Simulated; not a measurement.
We consider rock-salt MgSe, described by Hartree–Fock (plane waves, PAW).

Numerical settings: plane-wave cutoff 520 eV, 8×8×8 k mesh, finite displacements, scalar-relativistic PAW data made under PBE.

Computed at the level's own relaxed cell.

Estimate the zone-centre TO phonon frequency that the calculation returns.


* **zone-centre TO phonon frequency**: 134 cm⁻¹

The result took about 90 core-minutes (a rough figure).

The program is a first-principles code.
